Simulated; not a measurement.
## How the work function of the (11-20) face of hcp Zn moves with the method

No measured value is used here.

```tsv
level (code)	value (eV)
LDA	…
PBE	4.08
PBEsol	4.13
r²SCAN	4.11
HSE06	4.16
```

### Question
What belongs in the gaps?

### Answer

- LDA, value (eV): 4.35

Computed faces are unreconstructed. HSE06: exact exchange on metals is sensitive to the k mesh and can open a false gap. Values are at the level's own equilibrium cell; HSE06 at the r²SCAN cell and on a thinner slab (16 atoms against 20), so its small differences from PBE, PBEsol and r²SCAN may partly come from slab thickness. The program's density-functional and Hartree–Fock values are scalar-relativistic unless marked +SOC, with PAW data made under PBE.
